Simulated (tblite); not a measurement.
CH$_{4}$S, triplet, at the geometry of the source list (a higher spin typed on purpose: for a closed-shell molecule this is an excited state); GFN1-xTB with ALPB(water) in tblite 0.6.0.

Here is a job for tblite.
```
$ tblite run mol.xyz --method gfn1 --charge 0 --spin 2 --alpb water --json tblite.json --no-restart

# file mol.xyz
6

C     -0.50390000    -0.01360000     0.01140000
S      1.12520000     0.78930000    -0.10180000
H     -0.59580000    -0.52580000     0.96380000
H     -1.23950000     0.78140000    -0.05410000
H     -0.63110000    -0.70500000    -0.81550000
H      1.84520000    -0.32630000    -0.00380000
```

It wrote (shortened):

```
xTB calculator
 | screened Coulomb repulsion
 | Coulomb electrostatics
 |  * isotropic Klopman-Ohno-Mataga-Nishimoto electrostatics
 |  * onsite third-order electrostatics
 | DFT-D3(BJ) dispersion correction
 | Interactions (3)
 | [1] alpb/gbsa reaction field model
 | [2] cds contribution to solvation
 | [3] empirical free energy shift and standard state/solvent correction

halogen bonding energy    0.0000000000000E+00 Eh
repulsion energy          6.8777846030627E-02 Eh
dispersion energy        -1.1625490030064E-03 Eh
interaction energy        8.7198097743920E-04 Eh
number of electrons       1.4000000000000E+01 e
integral cutoff           1.9731147476801E+01 bohr

------------------------------------------------------------
  cycle        total energy    energy error   density error
------------------------------------------------------------
      1     -7.734195666749  -7.8026829E+00   4.0382961E-01
      2     -7.738851558418  -4.6558917E-03   2.4865727E-01
      3     -7.731823524656   7.0280338E-03   5.6937354E-02
      4     -7.740172447507  -8.3489229E-03   1.4165587E-02
      5     -7.740307377563  -1.3493006E-04   1.6020330E-03
      6     -7.740307810362  -4.3279885E-07   4.8196183E-04
      7     -7.740308061877  -2.5151509E-07   1.0387248E-04
      8     -7.740308064657  -2.7801939E-09   4.1543705E-05
      9     -7.740308066135  -1.4784804E-09   4.9612986E-06
------------------------------------------------------------

electronic energy        -7.8087953441405E+00 Eh
total energy             -7.7403080661354E+00 Eh

Post processing:
 | Mayer-Wiberg bond orders

[Info] JSON dump of results written to 'tblite.json'
```
